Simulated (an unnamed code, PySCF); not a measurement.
Noncovalent pair: C2H4 (SMILES C=C) (first 6 atoms) with C2H2 (SMILES C#C); geometry from B3LYP-D3(BJ)/def2-TZVP, rigid monomers moved along the line of their centres of mass till C2···H9 is 4.97 Å.
(charge 0, multiplicity 1):
```xyz
10

C     -0.38781    -0.56420    -0.41900
C      0.34346     0.54122    -0.43295
H      0.06642    -1.54772    -0.42256
H     -1.47053    -0.53077    -0.40563
H     -0.11075     1.52474    -0.43176
H      1.42618     0.50773    -0.44874
C      0.05388     0.02700     5.56767
C      0.06919     0.03526     6.76505
H      0.04131     0.01833     4.50241
H      0.08178     0.04397     7.82749
```

Monomers are frozen at their geometry in the pair; levels with a basis set take the counterpoise correction.

Cores are frozen in the correlated methods. CBS(a, b) extrapolates the correlation energy as X⁻³ and adds the Hartree–Fock energy of set b.

The values were computed with the unnamed code (Gaussian orbitals); PySCF for the dispersion terms. Values without a source in brackets are computed.

PBE/def2-TZVPPD gives -0.8 kJ/mol for the interaction energy.

Question: Where do these levels fall relative to PBE: PBE-D3(BJ)/def2-TZVPPD, r2SCAN/def2-TZVPPD, PBE0/def2-TZVPPD, wB97M-V/def2-TZVPPD, MP2/CBS(aug-cc-pVDZ, aug-cc-pVTZ), MP2/CBS(aug-cc-pVDZ, aug-cc-pVTZ) + ΔCCSD(T)/aug-cc-pVDZ.

Answer: PBE-D3(BJ)/def2-TZVPPD -0.3; r2SCAN/def2-TZVPPD 0.0; PBE0/def2-TZVPPD 0.0; wB97M-V/def2-TZVPPD -0.2; MP2/CBS(aug-cc-pVDZ, aug-cc-pVTZ) -0.3; MP2/CBS(aug-cc-pVDZ, aug-cc-pVTZ) + ΔCCSD(T)/aug-cc-pVDZ -0.2 kJ/mol. Before rounding, 1 of 6 lies above PBE and the widest gap is to MP2/CBS(aug-cc-pVDZ, aug-cc-pVTZ).

The unnamed code is a first-principles code.
